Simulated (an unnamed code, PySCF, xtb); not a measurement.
Dimer: H2S (SMILES S) (first 3 atoms) with H2S (SMILES S); geometry from B3LYP-D3(BJ)/def2-TZVP, rigid monomers moved along the line of their centres of mass till S1···H5 is 2.44 Å.
(charge 0, multiplicity 1):
```xyz
6

S     -0.53155    -0.17018    -0.04666
H      0.13574     0.98160    -0.22418
H      0.51172    -0.91038    -0.45543
S      0.98541    -0.42522     3.40538
H      0.33160    -0.33350     2.23075
H     -0.09513    -0.90304     4.04253
```

Counterpoise-corrected where a basis set is named; no monomer relaxation. Rows marked so take none.

Rows in 3-21G, 6-31G* carry no dispersion term and start afresh at each structure (6-31G* with six Cartesian d functions).

The values were computed with the unnamed code; PySCF for 3-21G rows, 6-31G* rows; xtb for the GFN methods. Values without a source in brackets are computed.

Question: One of these levels gives 4.1 meV for the interaction energy. Name it.
(A) HF/3-21G (no counterpoise)
(B) GFN-FF
(C) HF/6-31G* (no counterpoise)
(D) B3LYP/def2-TZVPPD

Answer: D, B3LYP/def2-TZVPPD. The others give -105.3 (GFN-FF), -19.0 (HF/3-21G (no counterpoise)), 65.5 (HF/6-31G* (no counterpoise))
